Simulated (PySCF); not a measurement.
How good is the calculation?

Structure with atom numbers: `[CH3:1][c:2]1[cH:3][cH:4][cH:5][o:6]1`. Each H is labelled by its parent atom.

How the numbers were obtained: shieldings: GIAO B97-2/pcSseg-2, geometry: PBE0-D3(BJ)/def2-TZVP, in PySCF 2.14 (no solvent model, relativity neglected, one averaged value for each set of equivalent atoms, single conformer).

Reference values: estimated from measurements, as parent shift plus tabulated substituent increment (solution, not stated per compound (mostly CDCl3 or CCl4); Pretsch, Buehlmann, Badertscher, Structure Determination of Organic Compounds, 4th ed. (2009)).
| atoms | quantity | reference | computed | computed, scaled |
| --- | --- | --- | --- | --- |
| H(C5) | δ ¹H | 7.25 | 7.48 | 7.16 |
| H(C4) | δ ¹H | 6.23 | 6.48 | 6.22 |
| H(C3) | δ ¹H | 5.93 | 6.19 | 5.95 |

Computed shifts are σ(ref) − σ with the named reference compound (TMS for H and C) calculated as an isolated molecule at the same level. The measured values may be among those fitted. Scaled to experiment by linear calibration (H and C: mostly CDCl3 data, vs TMS): ¹H (scatter 0.14 ppm rms, 0.16 ppm with the 4 outliers that the fit left out). Occasional misses reach two or three times the rms, and more in compound classes unlike the fitted ones.

**Question.** How far are the unscaled ¹H shifts from the references?

**Answer.** Mean signed difference +0.25 ppm, mean absolute 0.25 ppm over 3 comparisons; the largest is +0.26 ppm at H(C3) (hydrogen on an aromatic CH).

Run time: the B97-2/pcSseg-2 NMR shielding run behind this (12 atoms in its input) took 32 s of wall time on one thread of Arm Neoverse V1, with a peak memory of 1.4 GiB. The host was shared, so the time is rough.
